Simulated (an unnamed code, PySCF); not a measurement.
Zero-point energy: B3LYP/6-311+G** against CCSD(T) for 8 period-2 species (kcal/mol; each level at its own relaxed geometries; PySCF for B3LYP/6-311+G**; the unnamed code for the rest; where no basis is named, def2-TZVP; correlated levels with the program's default frozen cores; DFT functionals carry a dispersion term only where D3 is named; B3LYP without a tag has the VWN-RPA local term).

| species | quantity | B3LYP/6-311+G** | B3LYP/6-31G* | CCSD(T) | B3LYP/6-311+G** − CCSD(T) |
|---|---|---|---|---|---|
| [CH2F]+, singlet | harmonic zero-point energy | 16.83 | 17.08 | 16.99 | -0.17 |
| protonated formaldehyde ([H2COH]+), singlet | harmonic zero-point energy | 25.40 | 25.52 | 25.50 | -0.11 |
| hydroxymethylene (HCOH), singlet | harmonic zero-point energy | 16.74 | 16.65 | 16.74 | 0.00 |
| OH2, singlet | harmonic zero-point energy | 13.35 | 13.28 | 13.36 | 0.00 |
| [HBNH2]+, singlet | harmonic zero-point energy | 22.66 | 22.76 | 22.57 | +0.09 |
| propadienylidene (H2C=C=C), singlet | harmonic zero-point energy | 19.42 | 19.63 | 19.24 | +0.17 |
| hydrogen cyanide, singlet | harmonic zero-point energy | 10.26 | 10.33 | 10.01 | +0.25 |
| acetylene, singlet | harmonic zero-point energy | 16.96 | 16.71 | 16.46 | +0.50 |

Over these rows B3LYP/6-311+G** lies above CCSD(T) in 4 and below it in 2. Mean signed difference +0.09 kcal/mol (median +0.04), mean absolute 0.16 kcal/mol. Range: -0.17 ([CH2F]+, singlet) to +0.50 (acetylene, singlet); the mean absolute value is 0.9 % of the mean CCSD(T) value. Mean absolute difference of the other levels: B3LYP/6-31G* 0.18. Closest to frozen-core CCSD(T)/def2-TZVP on these rows: B3LYP/6-311+G**, B3LYP/6-31G* (levels within 20 % of the best count alike).

CCSD(T) is a level with limits of its own, so these are differences from it and not errors. How the rows were picked: each rests on the lowest structure that CCSD(T) found for a species, here main-group singlets alone, and only if it has the bonds drawn (isomer and cluster sets apart). 17 such values of this class stand on points that pass the checks (modes over 15 cm⁻¹, clear bonding, no singlet with degenerate open orbitals and, where defined, T1 under 0.022 for singlets or 0.03 for open shells and <S²> within 0.1 of the pure value); d metals and atoms beyond krypton are not taken. For 17 of them B3LYP/6-311+G** reaches like points (same bonds, angles within 12°, torsions within 30°, angle sums at three-coordinate atoms within 8°) that pass too. These 8, one a species, are a random draw from those not tabulated elsewhere. Differences are taken before rounding.

Singlet propadienylidene and singlet hydroxymethylene: The log notes that the restricted HF determinant, a minimum among restricted ones, is lowered by spin polarisation, as is common in HF with low-lying triplets, stretched bonds or diradicals.
